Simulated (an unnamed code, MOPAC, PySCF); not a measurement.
Quantity: vertical ionisation energy (energy after one electron is removed minus that of the parent at the parent's geometry), in eV, for 12 gas-phase cases. Each level is set beside frozen-core CCSD(T)/cc-pVTZ (unnamed code) at the same geometry; that level has limits of its own, so these are differences and not errors against nature. The cases were drawn at random from main-group species without core potentials whose T1 diagnostic is under 0.02 (0.04 for open shells) and whose DFT solution showed no instability where it was tested. HF, MP2 and DFT values come from PySCF or the unnamed code, semi-empirical ones (differences of heats of formation) from MOPAC.

```csv
case,reference level,PBE-D3(BJ)/def2-TZVP
`[CH3][Al]([F])[F]`,11.90,11.48
`[OH2+][SiH3]`,18.62,17.93
`B=C(O)O`,8.39,8.21
`FB(F)Cl`,12.80,12.44
`NB(F)F`,11.42,11.29
`C#C[SiH3]`,10.93,10.43
`[SiH3]N[SiH3]`,9.78,9.23
`[AlH2][Br]`,10.79,10.17
`F[SiH2]F`,12.98,12.14
`C#C`,11.44,11.42
`[OH][Ga]([SiH3])[SiH3]` (H–O–Ga–Si torsion 1°),9.19,8.78
`[OH][Al]([SiH3])[SiH3]` (H–O–Al–Si torsion 180°),9.09,8.66
```

### Question
How far do PBE and the other levels lie from the reference level over this set, and where does PBE do worst and best?

### Answer

| level | cases | mean signed difference | mean absolute difference | largest |
|---|---|---|---|---|
| B3LYP-D3(BJ)/def2-TZVP | 4 | -0.174 | 0.208 | -0.297 |
| PBE-D3(BJ)/def2-TZVP | 12 | -0.427 | 0.427 | -0.84 |
| TPSSh-D3(BJ)/def2-TZVP | 4 | -0.336 | 0.336 | -0.52 |
| ωB97X-D3(BJ)/def2-TZVP | 4 | +0.001 | 0.084 | +0.170 |
| frozen-core MP2/cc-pVTZ | 12 | +0.116 | 0.116 | +0.333 |
| B3LYP/6-31G* | 11 | -0.319 | 0.319 | -0.50 |
| PBE/6-31G* | 11 | -0.57 | 0.57 | -1.04 |
| SVWN5/6-31G* | 10 | -0.387 | 0.402 | -0.98 |
| minus the HOMO energy of AM1 | 12 | -0.271 | 0.414 | -1.41 |
| minus the HOMO energy of B3LYP-D3(BJ)/def2-TZVP | 4 | -2.60 | 2.60 | -3.00 |
| minus the HOMO energy of B3LYP/6-31G* | 12 | -3.09 | 3.09 | -3.74 |
| minus the HOMO energy of HF/3-21G | 12 | +0.350 | 0.431 | +0.88 |
| minus the HOMO energy of HF/6-31G* | 12 | +0.329 | 0.48 | +0.87 |
| minus the HOMO energy of HF/STO-3G | 12 | -2.17 | 2.17 | -3.14 |
| minus the HOMO energy of PBE-D3(BJ)/def2-TZVP | 12 | -3.91 | 3.91 | -4.62 |
| minus the HOMO energy of PM3 | 12 | -0.70 | 1.06 | -2.38 |
| minus the HOMO energy of PM6 | 12 | -0.371 | 0.52 | -2.29 |
| minus the HOMO energy of PM7 | 12 | +0.081 | 0.44 | -0.99 |
| minus the HOMO energy of SVWN5/6-31G* | 12 | -4.09 | 4.09 | -4.87 |
| minus the HOMO energy of TPSSh-D3(BJ)/def2-TZVP | 4 | -3.19 | 3.19 | -3.76 |
| minus the HOMO energy of ωB97X-D3(BJ)/def2-TZVP | 4 | -0.357 | 0.357 | -0.48 |
| HF/6-31G* | 10 | -1.04 | 1.04 | -1.73 |
| HF/cc-pVTZ | 12 | -0.98 | 0.98 | -1.63 |
PBE-D3(BJ)/def2-TZVP lies farthest off for `F[SiH2]F` (-0.84 eV); `[OH2+][SiH3]` (-0.70 eV); `[AlH2][Br]` (-0.61 eV). It lies closest for `C#C` (-0.020 eV); `NB(F)F` (-0.122 eV); `B=C(O)O` (-0.179 eV).
